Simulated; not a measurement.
Another site gives an ion 1.50 eV lower (`CC[O-]`) at the level frozen-core CCSD(T)/aug-cc-pVTZ // B3LYP-D3(BJ)/def2-TZVPD.

Level of theory: frozen-core CCSD(T)/aug-cc-pVTZ // B3LYP-D3(BJ)/def2-TZVPD. The geometry is that of the parent before the electron was removed.

Input:
```yaml
crystal:
  periodic: [false, false, false]
  atoms:
    - { symbol: C, position_ang: [-0.851296, -0.038035, -0.193041] }
    - { symbol: C, position_ang: [0.399176, 0.214456, 0.632479] }
    - { symbol: O, position_ang: [1.574608, -0.045106, -0.280998] }
    - { symbol: H, position_ang: [-1.043653, 0.759655, -0.922856] }
    - { symbol: H, position_ang: [-0.841028, -0.992892, -0.780532] }
    - { symbol: H, position_ang: [-1.723999, -0.075999, 0.474467] }
    - { symbol: H, position_ang: [0.456166, -0.616404, 1.358157] }
    - { symbol: H, position_ang: [2.030024, 0.794326, -0.287675] }
basis:
  gaussian: { orbitals: aug-cc-pVTZ }
correlation:
  method: ccsd_t
magnetization:
  spin_polarized: true
  initial_magnetization: 1
```

Output:

```
Functional definition: HF
1440 factors; integrals over basis functions are off by at most 9.8e-4 eV
mean field evaluation 1: about -4173.0684 eV, gradient 2.6e1 eV
mean field evaluation 2: about -4173.0685 eV, gradient 2.6e1 eV
mean field evaluation 4: about -4176.4561 eV, gradient 3.6e0 eV
mean field evaluation 8: about -4176.5925 eV, gradient 2.8e-1 eV
mean field evaluation 16: about -4176.5671 eV, gradient 1.4e0 eV
mean field -4176.59472044 eV, -153.4870249784 hartree, gradient 4.4e-6 eV, S^2 0.757652; 0 other end points of the search recorded, 0 dependent functions left out
3 core orbitals not correlated
reference -4176.59472044 eV, -153.4870249784 hartree; 10, 9 occupied and 240, 241 virtual orbitals, 1440 factors
second order -15.76188434 eV of doubles, -0.00000000 eV of singles
cycle   1  -16.02130315 eV  change   -2.6e-1 eV  update   8.5e-2
cycle   2  -16.40733818 eV  change   -3.9e-1 eV  update   2.6e-2
cycle   3  -16.50886516 eV  change   -1.0e-1 eV  update   1.5e-2
cycle   4  -16.50413515 eV  change    4.7e-3 eV  update   4.9e-3
cycle   5  -16.50352029 eV  change    6.1e-4 eV  update   2.6e-3
cycle   6  -16.50427029 eV  change   -7.5e-4 eV  update   9.5e-4
cycle   7  -16.50411432 eV  change    1.6e-4 eV  update   4.0e-4
cycle   8  -16.50411785 eV  change   -3.5e-6 eV  update   1.7e-4
cycle   9  -16.50417154 eV  change   -5.4e-5 eV  update   8.1e-5
cycle  10  -16.50415097 eV  change    2.1e-5 eV  update   3.8e-5
cycle  11  -16.50414256 eV  change    8.4e-6 eV  update   1.9e-5
perturbative correction -0.64778820 eV, -0.0238057772 hartree
Total energy: -4193.74665120 eV, -154.1173468079 hartree
```

Cost: around 50 core-minutes (rough).
